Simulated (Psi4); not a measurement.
# C2H6S (ethanethiol) at MN15/def2-SVP (sweep point 6)

What is the vertical ionisation energy of C2H6S (ethanethiol) at MN15/def2-SVP (sweep point 6)? 

The calculation is run with Psi4 1.11.

4 further runs of the same task are left out: 4 set aside as unsound or not needed.

### Step 1. Starting point

C2H6S has 9 atoms, charge 0, and is taken as a singlet. SMILES: `CCS`. The shape is that of a PBE0-D4/def2-TZVP optimisation. This is one conformer, not always the lowest.

Bond lengths: C1–C2 1.514 Å, C2–S3 1.813 Å, C1–H4 1.091 Å, C1–H5 1.094 Å, C1–H6 1.093 Å, C2–H7 1.093 Å, C2–H8 1.092 Å, S3–H9 1.343 Å. Some angles: C1–C2–S3 114.1°, C1–C2–H7 110.8°, C1–C2–H8 111.5°, S3–C2–H7 104.0°, S3–C2–H8 109.1°, C2–C1–H4 111.0°, C2–C1–H5 110.6°, C2–C1–H6 111.0°, C2–S3–H9 96.8°, H7–C2–H8 106.9°.

### Step 2. The energy at MN15/def2-SVP (sweep point 6)

File calc.dat:

```
memory 1600 mb

molecule mol {
  0 1
  C     -1.28701687     0.66627964    -1.10006627
  C      1.20851765    -0.41933023    -0.21724292
  S      1.01886474    -2.13949123     2.73904463
  H     -2.71168140    -0.81343261    -1.28316183
  H     -1.06625907     1.59576033    -2.93359194
  H     -1.99974598     2.06838083     0.23731181
  H      1.91837437    -1.81498746    -1.56354050
  H      2.65313768     1.04396030    -0.05355484
  H      0.26580888    -0.18717737     4.17480185
  units bohr
  symmetry c1
}

set basis def2-SVP
set puream true
set scf_type pk
set dft_radial_points 99
set dft_spherical_points 590

result, w = energy('mn15', return_wfn=True)
print_variables()
```

Started as:

```console
$ psi4 -n 1 calc.dat calc.out
```

calc.out:

```text
[...]
  Running in c1 symmetry.
[...]
  Nuclear repulsion =  107.631681090954430
[...]
  Multiplicity = 1
[...]
  Nalpha       = 17
  Nbeta        = 17
[...]
    Number of basis functions: 76
[...]
   @RKS iter   1:  -477.36544760652038   -1.73729e-01   7.80120e-03 DIIS/ADIIS
[...]
   @RKS iter   8:  -477.56220028005481   -2.46365e-08   5.28591e-07 DIIS
[...]
    Orbital Energies [Eh]
    ---------------------
    Doubly Occupied:
       1A    -87.755594     2A    -10.078473     3A    -10.049532
       4A     -7.694408     5A     -5.891690     6A     -5.885805
       7A     -5.875341     8A     -0.836303     9A     -0.731586
      10A     -0.635798    11A     -0.508919    12A     -0.472368
      13A     -0.444614    14A     -0.410531    15A     -0.388986
      16A     -0.351624    17A     -0.268222
[...]
  @RKS Final Energy:  -477.56220028005481
   => Energetics <=
    Nuclear Repulsion Energy =            107.6316810909544301
    One-Electron Energy =                -869.6503262470071149
    Two-Electron Energy =                 306.4585502350652177
    DFT Exchange-Correlation Energy =     -22.0021053590673503
    Empirical Dispersion Energy =           0.0000000000000000
    VV10 Nonlocal Energy =                  0.0000000000000000
    Total Energy =                       -477.5622002800548103
[...]
 Multipole Moments:
 ------------------------------------------------------------------------------------
     Multipole            Electronic (a.u.)      Nuclear  (a.u.)        Total (a.u.)
 ------------------------------------------------------------------------------------
 L = 1.  Multiply by 2.5417464519 to convert [e a0] to [Debye]
 Dipole X            :          1.8516503           -1.9318970           -0.0802467
 Dipole Y            :         -3.4329075            3.9724751            0.5395676
 Dipole Z            :          3.7461748           -4.0584054           -0.3122306
 Magnitude           :                                                    0.6285385
[...]
```

Wall time 23 s (1 thread of Intel Xeon Platinum 8488C (Sapphire Rapids), shared host); peak memory 1.1 GiB.

### Step 3. The doublet cation at the same level

File c2h6s.dat:

```
memory 1.6 GB

molecule geom {
  1 2
  C     -1.28701687     0.66627964    -1.10006627
  C      1.20851765    -0.41933023    -0.21724292
  S      1.01886474    -2.13949123     2.73904463
  H     -2.71168140    -0.81343261    -1.28316183
  H     -1.06625907     1.59576033    -2.93359194
  H     -1.99974598     2.06838083     0.23731181
  H      1.91837437    -1.81498746    -1.56354050
  H      2.65313768     1.04396030    -0.05355484
  H      0.26580888    -0.18717737     4.17480185
  units bohr
  symmetry c1
}

set globals {
  reference uks
  puream true
  scf_type pk
  dft_radial_points 99
  dft_spherical_points 590
  maxiter 100
}

energy("mn15/def2-SVP")
print_variables()
```

Started as:

```console
$ psi4 -n 1 c2h6s.dat c2h6s.out
```

c2h6s.out:

```text
[...]
  Running in c1 symmetry.
[...]
  Nuclear repulsion =  107.631681090954430
[...]
  Multiplicity = 2
[...]
  Nalpha       = 17
  Nbeta        = 16
[...]
    Number of basis functions: 76
[...]
   @UKS iter   1:  -477.03861347167521    1.53105e-01   7.46942e-03 ADIIS/DIIS
[...]
   @UKS iter  10:  -477.21977146797082   -1.22919e-08   4.25351e-07 DIIS
[...]
   @S^2 Observed:                7.531002397E-01
[...]
    Orbital Energies [Eh]
    ---------------------
    Alpha Occupied:
       1A    -88.120307     2A    -10.320644     3A    -10.252571
       4A     -8.055376     5A     -6.251875     6A     -6.245563
       7A     -6.239366     8A     -1.121734     9A     -0.990485
      10A     -0.873100    11A     -0.761406    12A     -0.712222
      13A     -0.698999    14A     -0.653120    15A     -0.610019
      16A     -0.604526    17A     -0.591294
    Alpha Virtual:
      18A     -0.186898    19A     -0.143945    20A     -0.062716
      21A     -0.035383    22A     -0.018740    23A      0.011788
      24A      0.017347    25A      0.024150    26A      0.121952
[...]
  @UKS Final Energy:  -477.21977146797082
   => Energetics <=
    Nuclear Repulsion Energy =            107.6316810909544301
    One-Electron Energy =                -860.1853974624423245
    Two-Electron Energy =                 297.1362094920332879
    DFT Exchange-Correlation Energy =     -21.8022645885162021
    Empirical Dispersion Energy =           0.0000000000000000
    VV10 Nonlocal Energy =                  0.0000000000000000
    Total Energy =                       -477.2197714679708156
[...]
 Multipole Moments:
 ------------------------------------------------------------------------------------
     Multipole            Electronic (a.u.)      Nuclear  (a.u.)        Total (a.u.)
 ------------------------------------------------------------------------------------
 L = 1.  Multiply by 2.5417464519 to convert [e a0] to [Debye]
 Dipole X            :          2.0916286           -1.9318970            0.1597316
 Dipole Y            :         -3.6826029            3.9724751            0.2898721
 Dipole Z            :          4.4009993           -4.0584054            0.3425939
 Magnitude           :                                                    0.4763513
[...]
```

Wall time 39 s (1 thread of Intel Xeon Platinum 8488C (Sapphire Rapids), shared host); peak memory 1.1 GiB.

### Step 4. Summary of results

At MN15/def2-SVP (sweep point 6):

```
                                          quantity          value
                       singlet C2H6S: total energy  -477.56220 Eh
                      singlet C2H6S: dipole moment         1.60 D
                        singlet C2H6S: HOMO energy       -7.30 eV
                        singlet C2H6S: LUMO energy        1.91 eV
                      singlet C2H6S: HOMO–LUMO gap        9.21 eV
                      doublet cation: total energy  -477.21977 Eh
doublet cation: HOMO energy (highest over α and β)      -16.09 eV
 doublet cation: LUMO energy (lowest over α and β)      -11.08 eV
                              doublet cation: ⟨S²⟩          0.753
vertical ionisation energy (to the doublet cation)       9.318 eV
```

**Reading.** Removing an electron at fixed nuclei costs 9.32 eV (899 kJ/mol). The negative HOMO energy of the first species, 7.30 eV, lies 2.02 eV below that difference.
